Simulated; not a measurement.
Input for the program: U-wB97X-V/cc-pVTZ on CF4 (SMILES FC(F)(F)F), a point of a bond scan (R = 3.050 Å).

Input:
```yaml
crystal:
  periodic: [false, false, false]
  atoms:
    - {symbol: F, position_ang: [-0.11702343, -2.38202692, -1.90104241]}
    - {symbol: C, position_ang: [0.00000000, 0.00000000, -0.00000000]}
    - {symbol: F, position_ang: [-0.13658898, 1.12376048, -0.69055263]}
    - {symbol: F, position_ang: [-0.97996452, -0.09483379, 0.88827541]}
    - {symbol: F, position_ang: [1.16743325, 0.00673719, 0.62881741]}
basis:
  gaussian:
    orbitals: cc-pVTZ
hamiltonian:
  xc: {name: wB97X-V}
magnetization: {spin_polarized: true, initial_magnetization: 0}
```

The log:

```
WARN dft: RAYON_NUM_THREADS=2 ignored (pool sized by the plan → 2); use --threads N
Functional definition: wB97X-V
integrals: 0.06 GiB planned
748 factors; their error is unknown
integrals: 0.10 GiB planned
147 factors; integrals over basis functions are off by at most 1.2e-5 eV
mean field: 0.85 GiB planned
mean field evaluation 1: about -11888.1112 eV, gradient 4.9e1 eV
mean field evaluation 2: about -11481.6519 eV, gradient 2.0e2 eV
mean field evaluation 4: about -11897.6717 eV, gradient 1.7e1 eV
mean field evaluation 8: about -11898.4101 eV, gradient 1.7e-1 eV
mean field evaluation 16: about -11898.3883 eV, gradient 3.2e-3 eV
mean field evaluation 32: about -11899.7807 eV, gradient 2.4e0 eV
mean field evaluation 64: about -11899.9186 eV, gradient 4.8e-3 eV
mean field evaluation 96: about -11899.8662 eV, gradient 1.6e-1 eV
mean field -11899.91861265 eV, -437.3139429605 hartree, gradient 3.3e-6 eV, S^2 0.921760; 8 other end points of the search recorded, 0 dependent functions left out
reference -11899.91861197 eV, -437.3139429355 hartree; 21, 21 occupied and 129, 129 virtual orbitals, 748 factors
Total energy: -11899.91861197 eV, -437.3139429355 hartree
```

Self-consistency was reached. Its determinant has ⟨S²⟩ = 0.92, a mixture of spin states.

Cost: about 60 core-seconds (a rough figure).
